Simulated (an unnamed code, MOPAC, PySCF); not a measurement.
Quantity: vertical ionisation energy (energy after one electron is removed minus that of the parent at the parent's geometry), in eV, for 12 gas-phase cases. Each level is set beside frozen-core CCSD(T)/cc-pVTZ (unnamed code) at the same geometry; that level has limits of its own, so these are differences and not errors against nature. The cases were drawn at random from main-group species without core potentials whose T1 diagnostic is under 0.02 (0.04 for open shells) and whose DFT solution showed no instability where it was tested. HF, MP2 and DFT values come from PySCF or the unnamed code, semi-empirical ones (differences of heats of formation) from MOPAC.

```csv
case,reference level,PBE-D3(BJ)/def2-TZVP
`CC#N`,12.43,12.08
`C1[C@H]2C[C@@H]12`,9.35,9.17
`CCC=S` (C–C–C–S torsion 120°),8.75,8.59
`O1[SiH2][SiH2][SiH2]1`,9.37,9.11
`CC1=BB1`,10.33,10.00
`C[Si](=[SiH2])[SiH3]`,7.57,7.45
`[H]/[O+]=C\[SeH]` (O–C–Se–H torsion 0°),16.72,16.79
`COC`,10.08,9.71
`B1=BCC1`,7.71,7.38
"`C=CCS` (C–C–C–S torsion -119°, C–C–S–H torsion 57°)",9.22,8.81
`[SiH2]=[SiH]O[SiH3]` (Si–Si–O–Si torsion 24°),7.96,7.86
`C=C=CC`,9.60,9.31
```

```csv
level,cases,mean signed difference,mean absolute difference,largest
PBE-D3(BJ)/def2-TZVP,12,-0.235,0.248,-0.403
TPSSh-D3(BJ)/def2-TZVP,5,-0.242,0.270,-0.428
frozen-core MP2/cc-pVTZ,12,+0.117,0.153,+0.385
B3LYP/6-31G*,10,-0.289,0.289,-0.56
PBE/6-31G*,10,-0.391,0.391,-0.56
SVWN5/6-31G*,9,-0.232,0.237,-0.432
minus the HOMO energy of AM1,11,-0.080,0.72,-3.19
minus the HOMO energy of B3LYP/6-31G*,11,-2.78,2.78,-3.55
minus the HOMO energy of HF/3-21G,11,+0.101,0.382,+1.05
minus the HOMO energy of HF/6-31G*,11,+0.013,0.391,+1.30
minus the HOMO energy of HF/STO-3G,11,-2.23,2.23,-4.24
minus the HOMO energy of PBE-D3(BJ)/def2-TZVP,12,-3.48,3.48,-4.36
minus the HOMO energy of PM3,11,+0.345,0.68,+2.85
minus the HOMO energy of PM6,11,-0.45,0.68,-1.78
minus the HOMO energy of PM7,11,-0.055,0.72,-2.88
minus the HOMO energy of SVWN5/6-31G*,11,-3.62,3.62,-4.57
minus the HOMO energy of TPSSh-D3(BJ)/def2-TZVP,5,-3.01,3.01,-3.09
HF/6-31G*,10,-1.27,1.27,-1.91
HF/cc-pVTZ,12,-1.26,1.26,-1.73
```

PBE-D3(BJ)/def2-TZVP lies farthest off for `C=CCS` (C–C–C–S torsion -119°, C–C–S–H torsion 57°) (-0.403 eV); `COC` (-0.372 eV); `CC#N` (-0.348 eV). It lies closest for `[H]/[O+]=C\[SeH]` (O–C–Se–H torsion 0°) (+0.077 eV); `[SiH2]=[SiH]O[SiH3]` (Si–Si–O–Si torsion 24°) (-0.101 eV); `C[Si](=[SiH2])[SiH3]` (-0.122 eV).
